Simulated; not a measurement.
With plane-wave PAW r²SCAN+D4, LuBrO in the tetragonal phase (P4/nmm; Lu on 2c, Br on 2c, O on 2b) relaxes to a = 3.748 Å, c = 8.436 Å. O has 4 nearest neighbours from 2.18 Å (tetrahedral). Its formation energy from the elements is -3.16 eV/atom, with no fitted shifts.

The Kohn–Sham gap is 4.84 eV (direct). The valence maximum lies at Γ and the conduction minimum at Γ. Gap from r²SCAN+D4 with spin–orbit coupling: 4.72 eV. Electrons at the band edge weigh 0.39, 0.39, 3.4 mₑ (principal values). The hole mass is 0.38, 2.4, 2.4 mₑ (principal values).

The bulk modulus is 22.3 GPa.

Measured, for comparison: V (Å³/atom) 19.73 [room temperature; 293 K; as given in COD 2214421: Acta Crystallographica Section E 63, i156 (2007)] against 19.75. The calculation is for a static lattice.

A phase with this formula and space group has been measured at room temperature (as given in COD 2214421: Acta Crystallographica Section E 63, i156 (2007)). Symmetry was held in the r²SCAN+D4 relaxation; whether a distortion lowers the energy is not shown. The references are the lowest solids computed at this level, not always the standard phases (solids in place of the gases). Spin–orbit coupling is left out wherever it is not named.

Potentials: the later of the program's two PAW sets.
